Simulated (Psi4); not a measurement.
# B3LYP/6-31G (sweep point 3) run of ClF (chlorine monofluoride)

Aim: the energy change on altering one bond length of ClF (chlorine monofluoride) at B3LYP/6-31G (sweep point 3), from 2 runs. Input form: a Python script.

The calculation is run with Psi4 1.11.

1 further run of the same task is left out (it didn't finish).

## (1) The structure to begin with

ClF: 2 atoms, total charge 0, spin state singlet. SMILES: `FCl`. The shape is that of a PBE0-D4/def2-TZVP optimisation.

Bond lengths: F1–Cl2 1.620 Å.

## (2) The energy at B3LYP/6-31G (sweep point 3)

Contents of job.py:

```python
import psi4

psi4.set_memory('1600 MB')
psi4.set_num_threads(1)
psi4.set_output_file('clf.out', False)

m = psi4.geometry("""
0 1
F      0.000000     0.000000     0.031290
Cl     0.000000     0.000000     1.650960
symmetry c1
""")

psi4.set_options(dict(basis='6-31G', puream=True, scf_type='pk', dft_radial_points=99, dft_spherical_points=590))

E, wfn = psi4.energy("b3lyp", return_wfn=True)
print(f'b3lyp energy: {E:.10f} Eh')
```

On the command line:

```console
$ python job.py
```

clf.out:

```text
Psi4 1.11 release

   => Loading Basis Set <=

    Name: 6-31G
    Role: ORBITAL
    Keyword: BASIS

         ---------------------------------------------------------
                                   SCF
                              RKS Reference
                        1 Threads,   1525 MiB Core
         ---------------------------------------------------------

  ==> Geometry <==

    Molecular point group: c1
    Full point group: C_inf_v

    Geometry (in Angstrom), charge = 0, multiplicity = 1:

       Center              X                  Y                   Z               Mass
    ------------   -----------------  -----------------  -----------------  -----------------
         F            0.000000000000     0.000000000000    -1.049488263521    18.998403162730
         CL           0.000000000000     0.000000000000     0.570181736479    34.968852682000

  Running in c1 symmetry.

  Rotational constants: A = ************  B =      0.52201  C =      0.52201 [cm^-1]
  Rotational constants: A = ************  B =  15649.33817  C =  15649.33817 [MHz]
  Nuclear repulsion =   49.988030421326577

  Charge       = 0
  Multiplicity = 1
  Electrons    = 26
  Nalpha       = 13
  Nbeta        = 13

  ==> Algorithm <==

  SCF Algorithm Type is PK.
  DIIS enabled.
  MOM disabled.
  Fractional occupation disabled.
  Guess Type is SAD.
  Energy threshold   = 1.00e-06
  Density threshold  = 1.00e-06
  Integral threshold = 1.00e-12

  ==> Primary Basis <==

  Basis Set: 6-31G
    Blend: 6-31G
    Number of shells: 12
    Number of basis functions: 22
    Number of Cartesian functions: 22
    Spherical Harmonics?: true
    Max angular momentum: 1

  ==> DFT Potential <==

   => LibXC <=

    Version 7.1.2

   => Composite Functional: B3LYP <=

    B3LYP Hyb-GGA Exchange-Correlation Functional

    Deriv               =              1
    GGA                 =           TRUE
    Meta                =          FALSE

    Exchange Hybrid     =           TRUE
    MP2 Hybrid          =          FALSE

   => Exchange Functionals <=

    0.0800   Slater exchange
    0.7200         Becke 88

   => Exact (HF) Exchange <=

    0.2000               HF

   => Correlation Functionals <=

    0.1900   Vosko, Wilk & Nusair (VWN5_RPA)
    0.8100   Lee, Yang & Parr

   => LibXC Density Thresholds  <==

    XC_HYB_GGA_XC_B3LYP:  1.00E-15

   => Molecular Quadrature <=

    Radial Scheme          =       TREUTLER
    Pruning Scheme         =           NONE
    Nuclear Scheme         =       TREUTLER

    Blocking Scheme        =         OCTREE
    BS radius alpha        =              1
    Pruning alpha          =              1
    Radial Points          =             99
    Spherical Points       =            590
    Total Points           =         108347
    Total Blocks           =            881
    Max Points             =            256
    Max Functions          =             22
    Weights Tolerance      =       1.00E-15

  ==> Integral Setup <==

  Using in-core PK algorithm.
   Calculation information:
      Number of atoms:                   2
      Number of AO shells:              12
      Number of primitives:             40
      Number of atomic orbitals:        22
      Number of basis functions:        22

      Integral cutoff                 1.00e-12
      Number of threads:                 1

  Performing in-core PK
  Using 64262 doubles for integral storage.
  We computed 2996 shell quartets total.
  Whereas there are 3081 unique shell quartets.

  ==> DiskJK: Disk-Based J/K Matrices <==

    J tasked:                  Yes
    K tasked:                  Yes
    wK tasked:                  No
    Memory [MiB]:             1082
    Schwarz Cutoff:          1E-12

  Cached 100.0% of DFT collocation blocks in 0.061 [GiB].

  Minimum eigenvalue in the overlap matrix is 9.3634720757E-02.
  Reciprocal condition number of the overlap matrix is 3.4526429345E-02.
    Using symmetric orthogonalization.

  ==> Pre-Iterations <==

  SCF Guess: Superposition of Atomic Densities via on-the-fly atomic UHF (no occupation information).

   -------------------------
    Irrep   Nso     Nmo
   -------------------------
     A         22      22
   -------------------------
    Total      22      22
   -------------------------

  ==> Iterations <==

                        Total Energy        Delta E     RMS |[F,P]|

   @RKS iter SAD:  -559.80503199624911   -5.59805e+02   0.00000e+00
   @RKS iter   1:  -559.88162834475452   -7.65963e-02   9.68910e-03 ADIIS/DIIS
   @RKS iter   2:  -559.86346779503754    1.81605e-02   1.47692e-02 ADIIS/DIIS
   @RKS iter   3:  -559.89858896378723   -3.51212e-02   1.47804e-03 ADIIS/DIIS
   @RKS iter   4:  -559.89914642394103   -5.57460e-04   3.93169e-04 ADIIS/DIIS
   @RKS iter   5:  -559.89918659713157   -4.01732e-05   3.95790e-05 DIIS
   @RKS iter   6:  -559.89918690206423   -3.04933e-07   3.48409e-06 DIIS
   @RKS iter   7:  -559.89918690536922   -3.30499e-09   6.19505e-08 DIIS
  Energy and wave function converged.

  ==> Post-Iterations <==

   Electrons on quadrature grid:
      Ntotal   =   25.9999998938 ; deviation = -1.062e-07

    Orbital Energies [Eh]
    ---------------------

    Doubly Occupied:

       1A   -101.608521     2A    -24.740727     3A     -9.540912
       4A     -7.310442     5A     -7.290268     6A     -7.290268
       7A     -1.249226     8A     -0.836480     9A     -0.526702
      10A     -0.479750    11A     -0.479750    12A     -0.330335
      13A     -0.330335

    Virtual:

      14A     -0.109251    15A      0.330054    16A      0.392573
      17A      0.415539    18A      0.415539    19A      1.172832
      20A      1.172832    21A      1.257260    22A      1.661767

    Final Occupation by Irrep:
              A
    DOCC [    13 ]
    NA   [    13 ]
    NB   [    13 ]

  @RKS Final Energy:  -559.89918690536922

   => Energetics <=

    Nuclear Repulsion Energy =             49.9880304213265774
    One-Electron Energy =                -873.5181519492880398
    Two-Electron Energy =                 294.8378656637426616
    DFT Exchange-Correlation Energy =     -31.2069310411504333
    Empirical Dispersion Energy =           0.0000000000000000
    VV10 Nonlocal Energy =                  0.0000000000000000
    Total Energy =                       -559.8991869053693335

Computation Completed

Properties will be evaluated at   0.000000,   0.000000,   0.000000 [a0]

Properties computed using the SCF density matrix

 Multipole Moments:

 ------------------------------------------------------------------------------------
     Multipole            Electronic (a.u.)      Nuclear  (a.u.)        Total (a.u.)
 ------------------------------------------------------------------------------------

 L = 1.  Multiply by 2.5417464519 to convert [e a0] to [Debye]
 Dipole X            :         -0.0000000            0.0000000           -0.0000000
 Dipole Y            :         -0.0000000            0.0000000           -0.0000000
 Dipole Z            :         -0.0396515            0.4680760            0.4284245
 Magnitude           :                                                    0.4284245

 ------------------------------------------------------------------------------------

	total time  =          2 seconds =       0.03 minutes
```

The script printed:

```text
b3lyp energy: -559.8991869054 Eh
```

It took 3.6 s on 1 thread of Intel Xeon Platinum 8488C (Sapphire Rapids), shared host; peak memory 0.26 GiB.

## (3) The distorted shape at the same level

Contents of calc.py:

```python
import psi4

psi4.set_memory('1600 MB')
psi4.set_num_threads(1)
psi4.core.set_output_file('output.dat', False)

m = psi4.geometry("""
0 1
F      0.000000     0.000000    -1.264440
Cl     0.000000     0.000000     1.650960
symmetry c1
""")

psi4.set_options(dict(basis='6-31G', puream=True, scf_type='pk', dft_radial_points=99, dft_spherical_points=590))

result, w = psi4.energy("b3lyp", molecule=m, return_wfn=True)
print(f'b3lyp energy: {result:.10f} Eh')
```

On the command line:

```console
$ python calc.py
```

output.dat:

```text
=> Loading Basis Set <=

    Name: 6-31G
    Role: ORBITAL
    Keyword: BASIS

         ---------------------------------------------------------
                                   SCF
                              RKS Reference
                        1 Threads,   1525 MiB Core
         ---------------------------------------------------------

  ==> Geometry <==

    Molecular point group: c1
    Full point group: C_inf_v

    Geometry (in Angstrom), charge = 0, multiplicity = 1:

       Center              X                  Y                   Z               Mass
    ------------   -----------------  -----------------  -----------------  -----------------
         F            0.000000000000     0.000000000000    -1.889074986551    18.998403162730
         CL           0.000000000000     0.000000000000     1.026325013449    34.968852682000

  Running in c1 symmetry.

  Rotational constants: A = ************  B =      0.16111  C =      0.16111 [cm^-1]
  Rotational constants: A = ************  B =   4830.06253  C =   4830.06253 [MHz]
  Nuclear repulsion =   27.771185165846884

  Charge       = 0
  Multiplicity = 1
  Electrons    = 26
  Nalpha       = 13
  Nbeta        = 13

  ==> Algorithm <==

  SCF Algorithm Type is PK.
  DIIS enabled.
  MOM disabled.
  Fractional occupation disabled.
  Guess Type is SAD.
  Energy threshold   = 1.00e-06
  Density threshold  = 1.00e-06
  Integral threshold = 1.00e-12

  ==> Primary Basis <==

  Basis Set: 6-31G
    Blend: 6-31G
    Number of shells: 12
    Number of basis functions: 22
    Number of Cartesian functions: 22
    Spherical Harmonics?: true
    Max angular momentum: 1

  ==> DFT Potential <==

   => LibXC <=

    Version 7.1.2

   => Composite Functional: B3LYP <=

    B3LYP Hyb-GGA Exchange-Correlation Functional

    Deriv               =              1
    GGA                 =           TRUE
    Meta                =          FALSE

    Exchange Hybrid     =           TRUE
    MP2 Hybrid          =          FALSE

   => Exchange Functionals <=

    0.0800   Slater exchange
    0.7200         Becke 88

   => Exact (HF) Exchange <=

    0.2000               HF

   => Correlation Functionals <=

    0.1900   Vosko, Wilk & Nusair (VWN5_RPA)
    0.8100   Lee, Yang & Parr

   => LibXC Density Thresholds  <==

    XC_HYB_GGA_XC_B3LYP:  1.00E-15

   => Molecular Quadrature <=

    Radial Scheme          =       TREUTLER
    Pruning Scheme         =           NONE
    Nuclear Scheme         =       TREUTLER

    Blocking Scheme        =         OCTREE
    BS radius alpha        =              1
    Pruning alpha          =              1
    Radial Points          =             99
    Spherical Points       =            590
    Total Points           =         108795
    Total Blocks           =            867
    Max Points             =            256
    Max Functions          =             21
    Weights Tolerance      =       1.00E-15

  ==> Integral Setup <==

  Using in-core PK algorithm.
   Calculation information:
      Number of atoms:                   2
      Number of AO shells:              12
      Number of primitives:             40
      Number of atomic orbitals:        22
      Number of basis functions:        22

      Integral cutoff                 1.00e-12
      Number of threads:                 1

  Performing in-core PK
  Using 64262 doubles for integral storage.
  We computed 2556 shell quartets total.
  Whereas there are 3081 unique shell quartets.

  ==> DiskJK: Disk-Based J/K Matrices <==

    J tasked:                  Yes
    K tasked:                  Yes
    wK tasked:                  No
    Memory [MiB]:             1090
    Schwarz Cutoff:          1E-12

  Cached 100.0% of DFT collocation blocks in 0.053 [GiB].

  Minimum eigenvalue in the overlap matrix is 1.6080526876E-01.
  Reciprocal condition number of the overlap matrix is 7.9288170207E-02.
    Using symmetric orthogonalization.

  ==> Pre-Iterations <==

  SCF Guess: Superposition of Atomic Densities via on-the-fly atomic UHF (no occupation information).

   -------------------------
    Irrep   Nso     Nmo
   -------------------------
     A         22      22
   -------------------------
    Total      22      22
   -------------------------

  ==> Iterations <==

                        Total Energy        Delta E     RMS |[F,P]|

   @RKS iter SAD:  -559.40624159198842   -5.59406e+02   0.00000e+00
   @RKS iter   1:  -559.51052714322782   -1.04286e-01   2.85466e-02 DIIS/ADIIS
   @RKS iter   2:  -558.13166877288961    1.37886e+00   7.96748e-02 DIIS/ADIIS
   @RKS iter   3:  -559.11299910199034   -9.81330e-01   3.61253e-02 DIIS/ADIIS
   @RKS iter   4:  -559.44320915937908   -3.30210e-01   2.82617e-02 DIIS/ADIIS
   @RKS iter   5:  -559.46985196016533   -2.66428e-02   2.75248e-02 DIIS/ADIIS
   @RKS iter   6:  -559.13147983881686    3.38372e-01   3.37796e-02 DIIS/ADIIS
   @RKS iter   7:  -559.08615002803481    4.53298e-02   3.65957e-02 DIIS/ADIIS
   @RKS iter   8:  -559.10184415830747   -1.56941e-02   3.56564e-02 DIIS/ADIIS
   @RKS iter   9:  -559.11277485672963   -1.09307e-02   3.49009e-02 DIIS/ADIIS
[... 34 lines of further cycles ...]
   @RKS iter  44:  -559.79121053821109   -4.24966e-01   3.09684e-03 DIIS/ADIIS
   @RKS iter  45:  -559.78095441221899    1.02561e-02   7.18253e-03 DIIS/ADIIS
   @RKS iter  46:  -559.79494747960621   -1.39931e-02   1.82996e-03 DIIS/ADIIS
   @RKS iter  47:  -559.79565581518034   -7.08336e-04   7.44345e-04 DIIS/ADIIS
   @RKS iter  48:  -559.79580597099198   -1.50156e-04   1.18751e-04 DIIS/ADIIS
   @RKS iter  49:  -559.79581177883335   -5.80784e-06   2.92748e-05 DIIS
   @RKS iter  50:  -559.79581234561499   -5.66782e-07   1.02798e-05 DIIS
   @RKS iter  51:  -559.79581239947709   -5.38621e-08   5.88786e-06 DIIS
   @RKS iter  52:  -559.79581242000756   -2.05305e-08   2.78869e-06 DIIS
   @RKS iter  53:  -559.79581242210270   -2.09513e-09   9.97969e-08 DIIS
  Energy and wave function converged.

  ==> Post-Iterations <==

   Electrons on quadrature grid:
      Ntotal   =   25.9999988731 ; deviation = -1.127e-06

    Orbital Energies [Eh]
    ---------------------

    Doubly Occupied:

       1A   -101.634129     2A    -24.733429     3A     -9.557966
       4A     -7.328136     5A     -7.308710     6A     -7.308710
       7A     -1.131106     8A     -0.857196     9A     -0.404368
      10A     -0.400436    11A     -0.400436    12A     -0.377440
      13A     -0.377440

    Virtual:

      14A     -0.323936    15A      0.313513    16A      0.404354
      17A      0.405618    18A      0.405618    19A      1.171762
      20A      1.171762    21A      1.206350    22A      1.395142

    Final Occupation by Irrep:
              A
    DOCC [    13 ]
    NA   [    13 ]
    NB   [    13 ]

  @RKS Final Energy:  -559.79581242210270

   => Energetics <=

    Nuclear Repulsion Energy =             27.7711851658468838
    One-Electron Energy =                -829.3674195054320535
    Two-Electron Energy =                 272.8525858663692816
    DFT Exchange-Correlation Energy =     -31.0521639488867471
    Empirical Dispersion Energy =           0.0000000000000000
    VV10 Nonlocal Energy =                  0.0000000000000000
    Total Energy =                       -559.7958124221026992

Computation Completed

Properties will be evaluated at   0.000000,   0.000000,   0.000000 [a0]

Properties computed using the SCF density matrix

 Multipole Moments:

 ------------------------------------------------------------------------------------
     Multipole            Electronic (a.u.)      Nuclear  (a.u.)        Total (a.u.)
 ------------------------------------------------------------------------------------

 L = 1.  Multiply by 2.5417464519 to convert [e a0] to [Debye]
 Dipole X            :         -0.0000000            0.0000000           -0.0000000
 Dipole Y            :          0.0000000            0.0000000            0.0000000
 Dipole Z            :         -0.1738435            0.8425351            0.6686916
 Magnitude           :                                                    0.6686916

 ------------------------------------------------------------------------------------

	total time  =          7 seconds =       0.12 minutes
```

The script printed:

```text
b3lyp energy: -559.7958124221 Eh
```

Run time: 8.4 s. Hardware: 1 thread of Intel Xeon Platinum 8488C (Sapphire Rapids), shared host; peak memory 0.25 GiB.

## (4) Outcome

At B3LYP/6-31G (sweep point 3):

```
                                                          quantity          value
                                         first shape: total energy  -559.89919 Eh
                                        first shape: dipole moment         1.09 D
                                          first shape: HOMO energy       -8.99 eV
                                          first shape: LUMO energy       -2.97 eV
                                        first shape: HOMO–LUMO gap        6.02 eV
                                     distorted shape: total energy  -559.79581 Eh
                                    distorted shape: dipole moment         1.70 D
                                      distorted shape: HOMO energy      -10.27 eV
                                      distorted shape: LUMO energy       -8.81 eV
                                    distorted shape: HOMO–LUMO gap        1.46 eV
energy change with the F1–Cl2 bond stretched from 1.620 to 2.915 Å       2.813 eV
```

In words: One bond (distorted shape) is far stretched, which a spin-restricted single reference describes badly; a broken-symmetry solution may lie lower. With the F1–Cl2 bond stretched from 1.620 to 2.915 Å the energy rises by 2.81 eV (65 kcal/mol). The first shape isn't relaxed at this level, so the change isn't measured from a minimum. A restricted reference can't describe the breaking bond well at this length.
